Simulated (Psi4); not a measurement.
# PBE0/6-311+G(d,p) run of CHClF2 (difluorochloromethane)

Aim: the vertical singlet–triplet gap of CHClF2 (difluorochloromethane) at PBE0/6-311+G**, from 2 runs. 

The calculation is run with Psi4 1.11.

2 further runs of the same task are left out: 2 set aside as unsound or not needed.

## (1) The system as given

The species is CHClF2 (5 atoms), meant as a singlet with charge 0. SMILES: `FC(F)Cl`. Geometry: relaxed at PBE0-D4/def2-TZVP.

Bond lengths: F1–C2 1.334 Å, C2–F3 1.334 Å, C2–Cl4 1.763 Å, C2–H5 1.090 Å. Angles: F1–C2–F3 108.3°, F1–C2–Cl4 109.7°, F3–C2–Cl4 109.7°, F1–C2–H5 110.0°, F3–C2–H5 110.0°, Cl4–C2–H5 109.0°.

## (2) A single-point energy at PBE0/6-311+G(d,p)

job.in

```
memory 1600 MB

molecule mol {
  0 1
  F      0.038900    -0.568100     1.222300
  C      0.109400     0.023600     0.028300
  F      0.844200    -0.745900    -0.776900
  Cl    -1.511000     0.208900    -0.640800
  H      0.568600     1.007800     0.125800
  symmetry c1
  no_reorient
  no_com
}

set {
  basis                6-311+G**
  puream               true
  e_convergence        1e-09
  d_convergence        1e-08
  scf_type             pk
  dft_radial_points    99
  dft_spherical_points 590
}

energy_value, wavefunction = energy("pbe0", return_wfn=True)
oeprop(wavefunction, "QUADRUPOLE", "DIPOLE", "LOWDIN_CHARGES", title="PBE0")
```

The run is started by

```sh
$ psi4 job.in job.out -n 1
```

job.out:

```text
[...]
  Running in c1 symmetry.
[...]
  Nuclear repulsion =  168.406744960820134
[...]
  Multiplicity = 1
[...]
  Nalpha       = 21
  Nbeta        = 21
[...]
    Number of basis functions: 102
[...]
   @RKS iter   1:  -698.24202916356933   -1.39945e-01   3.89983e-03 ADIIS/DIIS
[...]
   @RKS iter  11:  -698.28836315101773   -6.82121e-13   5.25908e-09 DIIS
[...]
    Orbital Energies [Eh]
    ---------------------
    Doubly Occupied:
       1A   -101.753624     2A    -24.818299     3A    -24.818257
       4A    -10.462300     5A     -9.564307     6A     -7.301202
       7A     -7.291350     8A     -7.291218     9A     -1.344781
      10A     -1.279365    11A     -0.912850    12A     -0.734171
      13A     -0.622393    14A     -0.615037    15A     -0.577510
      16A     -0.485996    17A     -0.473996    18A     -0.461148
      19A     -0.405335    20A     -0.359160    21A     -0.357036
[...]
  @RKS Final Energy:  -698.28836315101773
   => Energetics <=
    Nuclear Repulsion Energy =            168.4067449608201343
    One-Electron Energy =               -1300.2304619534729682
    Two-Electron Energy =                 474.8318560875579806
    DFT Exchange-Correlation Energy =     -41.2965022459229729
    Empirical Dispersion Energy =           0.0000000000000000
    VV10 Nonlocal Energy =                  0.0000000000000000
    Total Energy =                       -698.2883631510178475
[...]
 Multipole Moments:
 ------------------------------------------------------------------------------------
     Multipole            Electronic (a.u.)      Nuclear  (a.u.)        Total (a.u.)
 ------------------------------------------------------------------------------------
 L = 1.  Multiply by 2.5417464519 to convert [e a0] to [Debye]
 Dipole X            :         31.4054802          -31.2071262            0.1983540
 Dipole Y            :         14.0388743          -13.4648656            0.5740087
 Dipole Z            :         12.4807701          -12.4521613            0.0286088
 Magnitude           :                                                    0.6079875
 L = 2.  Multiply by 1.3450342976 to convert [e a0^2] to [Debye ang]
 Quadrupole XX       :       -184.2723681          162.9685959          -21.3037722
 Quadrupole XY       :         38.8776072          -38.0089107            0.8686965
[...]
```

Run time: 19 s. Hardware: 1 thread of Intel Xeon Platinum 8259CL at 2.50GHz (Skylake/Cascade Lake), shared host; peak memory 0.65 GiB.

## (3) The triplet: energy and forces at UPBE0/6-311+G(d,p)

input.inp

```
memory 1.6 GB

molecule geom {
  0 3
  F      0.038900    -0.568100     1.222300
  C      0.109400     0.023600     0.028300
  F      0.844200    -0.745900    -0.776900
  Cl    -1.511000     0.208900    -0.640800
  H      0.568600     1.007800     0.125800
  symmetry c1
}

set basis 6-311+G**
set reference uks
set puream true
set e_convergence 1e-09
set d_convergence 1e-08
set scf_type pk
set dft_radial_points 99
set dft_spherical_points 590
set maxiter 100

E, wfn = gradient('pbe0', return_wfn=True)
oeprop(wfn, 'QUADRUPOLE', 'MULLIKEN_CHARGES', 'MAYER_INDICES', title='PBE0')
print_variables()
```

The run is started by

```sh
$ psi4 input.inp input.out -n 1
```

input.out, cut to the lines that bear on the results:

```text
[...]
  Running in c1 symmetry.
[...]
  Nuclear repulsion =  168.406744960820134
[...]
  Multiplicity = 3
[...]
  Nalpha       = 22
  Nbeta        = 20
[...]
    Number of basis functions: 102
[...]
   @UKS iter   1:  -697.93648810819855    1.65596e-01   4.46537e-03 ADIIS/DIIS
[...]
   @UKS iter  16:  -698.01851805465719   -4.06999e-11   8.67015e-09 DIIS
[...]
   @S^2 Observed:                2.003941961E+00
[...]
  @UKS Final Energy:  -698.01851805465719
   => Energetics <=
    Nuclear Repulsion Energy =            168.4067449608201343
    One-Electron Energy =               -1299.4293783001226075
    Two-Electron Energy =                 474.3142518058984933
    DFT Exchange-Correlation Energy =     -41.3101365212531633
    Empirical Dispersion Energy =           0.0000000000000000
    VV10 Nonlocal Energy =                  0.0000000000000000
    Total Energy =                       -698.0185180546571928
[...]
  -Total Gradient:
     Atom            X                  Y                   Z
    ------   -----------------  -----------------  -----------------
       1       -0.001457094452     0.006552100559    -0.017252148606
       2       -0.134783187111     0.020548676357    -0.056174976157
       3       -0.012569116614     0.009034226273     0.010277093516
       4        0.154932730028    -0.021006863161     0.064268474675
       5       -0.006090279964    -0.015107030896    -0.001106992194
[...]
 Multipole Moments:
 ------------------------------------------------------------------------------------
     Multipole            Electronic (a.u.)      Nuclear  (a.u.)        Total (a.u.)
 ------------------------------------------------------------------------------------
 L = 1.  Multiply by 2.5417464519 to convert [e a0] to [Debye]
 Dipole X            :         -0.3517982            0.3419783           -0.0098200
 Dipole Y            :         -1.1296967            1.6382840            0.5085873
 Dipole Z            :         -0.0414274           -0.0079884           -0.0494158
 Magnitude           :                                                    0.5110767
 L = 2.  Multiply by 1.3450342976 to convert [e a0^2] to [Debye ang]
 Quadrupole XX       :       -164.0448902          139.7836488          -24.2612414
 Quadrupole XY       :         49.8200203          -48.0003274            1.8196930
[...]
  Mulliken Charges: (a.u.)
   Center  Symbol    Alpha    Beta     Spin     Total
[...]
```

Wall time 49 s (1 thread of Intel Xeon Platinum 8259CL at 2.50GHz (Skylake/Cascade Lake), shared host); peak memory 0.65 GiB.

## (4) What came out

Level: PBE0/6-311+G**.

```
                                        quantity          value
                           singlet: total energy  -698.28836 Eh
                          singlet: dipole moment         1.55 D
                            singlet: HOMO energy       -9.72 eV
                            singlet: LUMO energy        0.06 eV
                          singlet: HOMO–LUMO gap        9.77 eV
                           triplet: total energy  -698.01852 Eh
                          triplet: dipole moment         1.30 D
     triplet: HOMO energy (highest over α and β)       -2.74 eV
                                   triplet: ⟨S²⟩          2.004
               triplet: largest force on an atom     8.693 eV/Å
vertical energy of the triplet above the singlet       7.343 eV
```

At this shape the triplet lies 7.34 eV (708 kJ/mol) above the singlet. Mulliken charges (triplet) run from -0.34 on C2 to +0.31 on Cl4; in a basis this large or diffuse they mean little.
